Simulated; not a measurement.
Input:

Input:
```yaml
crystal:
  periodic: [false, false, false]
  atoms:
    - {symbol: N, position_ang: [-0.01145875, -0.00903780, 1.39223881]}
    - {symbol: C, position_ang: [0.01263897, 0.00996867, -1.53563569]}
    - {symbol: C, position_ang: [-0.00474267, 1.12265867, 0.67570418]}
    - {symbol: C, position_ang: [-0.00625950, -1.13133635, 0.66105976]}
    - {symbol: C, position_ang: [0.00517208, -1.15387594, -0.73066420]}
    - {symbol: C, position_ang: [0.00673140, 1.16326450, -0.71560952]}
    - {symbol: H, position_ang: [-0.00886093, 2.04844858, 1.25811413]}
    - {symbol: H, position_ang: [-0.01162882, -2.06460934, 1.23139120]}
    - {symbol: H, position_ang: [0.00828127, -2.14459563, -1.19613558]}
    - {symbol: H, position_ang: [0.01117802, 2.15994364, -1.16816858]}
basis:
  gaussian:
    orbitals: cc-pVTZ
total_charge: -1
magnetization: {spin_polarized: false}
correlation: {method: ccsd_t, electrons: outside_noble_gas}
```

Problem. Predict the final energy.

Solution. -247.18679 Eh (CCSD(T)/cc-pVTZ). The basis has 236 functions.

It need not be the lowest isomer of its formula. Whether it binds its extra electron was not tested at this geometry.
